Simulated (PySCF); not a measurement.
Geometries of 6 isomers of C5H9F, from PySCF, PBE0-D3(BJ)/def2-SVP geometry optimisation, gas phase. One conformer each, no zero-point energy, no frequencies.

Problem. Which is lowest in electronic energy at this level?
A.
```xyz
15
angstrom
C     -0.833    1.504   -1.177
C     -0.437    0.400   -0.197
C     -1.597   -0.566    0.045
C      0.777   -0.336   -0.687
C      1.936   -0.379   -0.040
F      2.995   -1.039   -0.509
H     -0.014    2.225   -1.318
H     -1.081    1.081   -2.164
H     -1.718    2.053   -0.818
H     -0.180    0.874    0.767
H     -1.329   -1.334    0.786
H     -1.877   -1.083   -0.887
H     -2.487   -0.030    0.410
H      0.701   -0.871   -1.641
H      2.136    0.113    0.918
```
B.
```xyz
15
angstrom
C      2.077    0.102   -0.356
C      0.674    0.601   -0.463
C     -0.441    0.090    0.084
C     -1.786    0.720   -0.114
C     -0.456   -1.155    0.917
F     -1.186   -0.958    2.069
H      2.197   -0.717    0.367
H      2.441   -0.263   -1.332
H      2.757    0.917   -0.058
H      0.548    1.497   -1.085
H     -2.227    0.995    0.857
H     -1.724    1.619   -0.742
H     -2.489    0.013   -0.588
H     -0.939   -1.979    0.357
H      0.555   -1.482    1.201
```
C.
```xyz
15
angstrom
F     -1.041   -0.065    1.784
C     -1.187    0.061    0.411
C     -0.348    1.232   -0.065
C      1.092    0.695   -0.044
C      0.968   -0.844   -0.163
C     -0.538   -1.134   -0.259
H     -2.264    0.166    0.201
H     -0.500    2.121    0.564
H     -0.661    1.493   -1.089
H      1.583    0.966    0.902
H      1.700    1.131   -0.851
H      1.516   -1.245   -1.028
H      1.389   -1.329    0.730
H     -0.840   -2.078    0.217
H     -0.870   -1.170   -1.309
```
D.
```xyz
15
angstrom
C      1.776   -0.895   -0.232
C      0.856   -0.012    0.595
C     -0.288    0.546   -0.202
F      0.156    1.318   -1.244
C     -1.529   -0.233   -0.473
C     -1.565    0.987    0.421
H      1.238   -1.770   -0.629
H      2.178   -0.335   -1.089
H      2.625   -1.260    0.365
H      1.421    0.835    1.022
H      0.441   -0.570    1.450
H     -1.961   -0.133   -1.471
H     -1.632   -1.224   -0.022
H     -1.698    0.852    1.498
H     -2.017    1.892    0.009
```
E.
```xyz
15
angstrom
C      2.044   -0.649   -0.775
C      0.742   -0.366   -0.799
C     -0.054    0.152    0.365
C     -1.083   -0.876    0.833
C     -0.730    1.470    0.014
F     -1.648    1.283   -0.994
H      2.645   -0.513    0.131
H      2.562   -1.031   -1.659
H      0.172   -0.516   -1.725
H      0.643    0.371    1.194
H     -1.812   -1.081    0.035
H     -0.596   -1.823    1.106
H     -1.639   -0.509    1.710
H     -1.260    1.877    0.893
H      0.013    2.211   -0.328
```
F.
```xyz
15
angstrom
C      2.027    0.420    0.429
C      0.656    0.795   -0.022
C     -0.423    0.006   -0.115
C     -0.485   -1.452    0.226
C     -1.730    0.568   -0.593
F     -1.671    1.909   -0.852
H      2.115   -0.634    0.725
H      2.338    1.037    1.288
H      2.766    0.608   -0.369
H      0.514    1.842   -0.311
H      0.492   -1.856    0.519
H     -1.187   -1.635    1.057
H     -0.849   -2.045   -0.630
H     -2.048    0.047   -1.517
H     -2.517    0.390    0.165
```

Solution. C. That is `FC1CCCC1`, 19.4 kcal/mol below the next.

```json
{"SMILES": "FC1CCCC1", "atoms numbered as above": "[F:1][CH:2]1[CH2:3][CH2:4][CH2:5][CH2:6]1", "E (Eh)": "-295.25660", "relative (kcal/mol)": "0.0", "relative (kJ/mol)": "0.0", "dipole (D)": "1.68"}
{"SMILES": "C/C=C(\\C)CF", "atoms numbered as above": "[CH3:1]/[CH:2]=[C:3](\\[CH3:4])[CH2:5][F:6]", "E (Eh)": "-295.22569", "relative (kcal/mol)": "19.4", "relative (kJ/mol)": "81.2", "dipole (D)": "1.76"}
{"SMILES": "C/C=C(/C)CF", "atoms numbered as above": "[CH3:1]/[CH:2]=[C:3](/[CH3:4])[CH2:5][F:6]", "E (Eh)": "-295.22428", "relative (kcal/mol)": "20.3", "relative (kJ/mol)": "84.8", "dipole (D)": "1.79"}
{"SMILES": "CCC1(F)CC1", "atoms numbered as above": "[CH3:1][CH2:2][C:3]1([F:4])[CH2:5][CH2:6]1", "E (Eh)": "-295.22356", "relative (kcal/mol)": "20.7", "relative (kJ/mol)": "86.7", "dipole (D)": "1.54"}
{"SMILES": "CC(C)/C=C/F", "atoms numbered as above": "[CH3:1][CH:2]([CH3:3])/[CH:4]=[CH:5]/[F:6]", "E (Eh)": "-295.22339", "relative (kcal/mol)": "20.8", "relative (kJ/mol)": "87.2", "dipole (D)": "1.58"}
{"SMILES": "C=C[C@H](C)CF", "atoms numbered as above": "[CH2:1]=[CH:2][C@H:3]([CH3:4])[CH2:5][F:6]", "E (Eh)": "-295.21906", "relative (kcal/mol)": "23.6", "relative (kJ/mol)": "98.6", "dipole (D)": "1.53"}
```

As drawn, the highest has a C=C bond outside aromatic rings, which the lowest lacks.

Run times: 6 timed runs behind this (PBE0-D3(BJ)/def2-SVP geometry optimisation; inputs of 15 atoms) needed 28 to 63 s of wall time each (median 40 s), on one thread of various Arm Neoverse and Intel Xeon processors (where recorded). Some hosts were shared with other jobs.
